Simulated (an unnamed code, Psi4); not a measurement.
System: methoxyboronic acid, CH$_{5}$BO$_{3}$, net charge 0, singlet state. SMILES: COB(O)O
Geometry: optimised at B3LYP-D3(BJ)/def2-TZVP (unnamed code).

wB97X-D/6-31G* beside other levels, property by property. Terms: dispersion terms only where a functional's name holds one; spin-orbit terms left out; atomisation electronic, to ground-state atoms; frozen cores in correlated levels; 6-31G* and kin with 6d, 5d where marked; each state is the SCF solution reached for its charge and spin; non-relativistic; open shells spin-unrestricted. Basis-set limits of correlation are two-point, X^-3; Hartree-Fock from the larger set. [CCSD(T)-MP2]/basis is that difference in the basis named. Ab initio and DFT rows: single points at B3LYP-D3(BJ) geometries (unnamed code), with unscaled harmonic terms from B3LYP/6-31G* (unnamed code) at its own minima, enthalpies of formation by atomisation with measured atoms. Levels can end on unlike triplets.

Coupled cluster (unnamed code) is a level with limits of its own, used here on species with T1 under 0.025 (0.045 for open shells) and stable references: (a) RI-MP2/CBS(aug-cc-pVTZ,aug-cc-pVQZ)+[CCSD(T)-MP2]/aug-cc-pVTZ; (b) CCSD(T)/CBS(aug-cc-pVTZ,aug-cc-pVQZ); (c) CCSD(T)/CBS(cc-pVTZ,cc-pVQZ).

| property | wB97X-D/6-31G* (Psi4) | PBE/6-31G* (unnamed code) | B3LYP/STO-3G (unnamed code) | MP2/6-31G* (unnamed code) | to compare with |
|---|---|---|---|---|---|
| C-H bond dissociation enthalpy at 298 K, to [CH2]OB(O)O + H atom (kcal/mol) | 102.2 | 98.8 | 123.7 | 95.6 | 102.1 coupled cluster (c) |
| vertical ionisation energy to the doublet (eV) | 10.72 | 10.05 | 7.63 | 11.08 | 11.34 coupled cluster (a) |
| B-O bond dissociation enthalpy at 298 K, to O[B]O + C[O] (CH3O) (kcal/mol) | 138.8 | 133.3 | 145.9 | 144.3 | 141.1 coupled cluster (a) |
| enthalpy of formation at 298 K (kcal/mol) | -220.0 | -243.8 | -315.0 | -166.1 | -229.7 coupled cluster (b) |
| atomisation energy (kcal/mol) | 1005.4 | 1029.3 | 1100.5 | 951.5 | 1015.1 coupled cluster (b) |
| vertical triplet-singlet gap, E(triplet) - E(singlet) (eV) | 9.16 | 7.95 | 8.47 | 9.66 | 7.82 coupled cluster (a) |

As the rows show:
- C-H bond dissociation enthalpy at 298 K, to [CH2]OB(O)O + H atom: wB97X-D/6-31G* lies 0.1 kcal/mol above coupled cluster.
- vertical ionisation energy to the doublet: wB97X-D/6-31G* lies 0.62 eV below coupled cluster.
- B-O bond dissociation enthalpy at 298 K, to O[B]O + C[O] (CH3O): wB97X-D/6-31G* lies 2.3 kcal/mol below coupled cluster.
- enthalpy of formation at 298 K: wB97X-D/6-31G* lies 9.7 kcal/mol above coupled cluster.
- atomisation energy: wB97X-D/6-31G* lies 9.7 kcal/mol below coupled cluster.
- vertical triplet-singlet gap, E(triplet) - E(singlet): wB97X-D/6-31G* lies 1.34 eV above coupled cluster.

The properties are those with a value to compare with, at most eight drawn at random. No case is left out for the size of its miss. Left out are saddle points of the reference geometry, anions that the best level run finds unbound, excited spin states, species near biochemistry, 298 K rows of species without real B3LYP wavenumbers, cases with under five habitual levels, runs that failed or that the program found above a lower state of the same kind, table entries that another table contradicts, and a share of species set aside by lot.
